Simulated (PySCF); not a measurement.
The vertical singlet excitations below were computed for one of the candidates. Computed with PySCF 2.14.0, density-fitted response routines, TDDFT CAM-B3LYP/def2-SVPD, vertical, gas phase, core orbitals frozen in the response. Geometries: GFN2-xTB, one conformer each.

| state | ν̃ (cm⁻¹) | f | main configurations (H = HOMO, L = LUMO) |
| --- | --- | --- | --- |
| S1 | 73030 | 0.011 | H-1→L (69%), H-1→L+1 (24%) |
| S2 | 73340 | 0.0072 | H→L (80%), H→L+1 (15%) |
| S3 | 75650 | 0.0035 | H→L+1 (70%), H→L (13%) |
| S4 | 75700 | 0.0006 | H-1→L+1 (50%), H-2→L (20%), H-1→L (16%) |
| S5 | 79980 | 0.0051 | H-2→L (55%), H-1→L+2 (13%) |
| S6 | 81210 | 0.028 | H→L+2 (56%), H-3→L (36%) |
| S7 | 81500 | 0.035 | H-3→L (55%), H→L+2 (38%) |
| S8 | 81720 | 0.121 | H-1→L+2 (77%), H-2→L (14%) |

Question: Which structure fits?
A. `COC=O` (C2H4O2)
B. `CCC(=O)O` (C3H6O2)
C. `CCCF` (C3H7F)
D. `C[SiH]([SiH3])[SiH3]` (CH10Si3)

Answer: C. Its S1, at 9.05 eV, is the highest among the candidates; the nearest of the others has S1 at 6.81 eV. S1 is HOMO-1→LUMO (69%), HOMO-1→LUMO+1 (24%). Löwdin shares by element: HOMO carbon 51%, fluorine 32% (atoms not listed hold the other 17%); LUMO carbon 52%, hydrogen 9% or more (atoms not listed hold the other 39%). At the same level the other candidates give, for their lowest levels:
- `COC=O`: 6.02 eV (f 0.002); 8.16 eV (f 0.046); 8.44 eV (f 0.137); 8.66 eV (f 0.000); 8.70 eV (f 0.023); T1 5.46 eV; HOMO -9.97, LUMO 1.18 eV
- `CCC(=O)O`: 5.97 eV (f 0.000); 7.59 eV (f 0.054); 8.40 eV (f 0.029); 8.47 eV (f 0.003); 8.88 eV (f 0.129); T1 5.46 eV; HOMO -9.72, LUMO 1.04 eV
- `C[SiH]([SiH3])[SiH3]`: 6.81 eV (f 0.181); 7.01 eV (f 0.073); 7.25 eV (f 0.008); 7.55 eV (f 0.045); 7.64 eV (f 0.026); T1 5.86 eV; HOMO -9.34, LUMO 0.57 eV

Conformer computed: `[CH3:1][CH2:2][CH2:3][F:4]`: C1–C2–C3–F4 180°.
Triplets come from the Tamm–Dancoff approximation.

Timing: 4 timed runs behind this (TDDFT CAM-B3LYP/def2-SVPD; inputs of 8 to 14 atoms) took 7.8 to 18 s of wall time each, on one thread of Intel Xeon 6975P-C (where recorded). Some hosts were shared, so the times are rough.
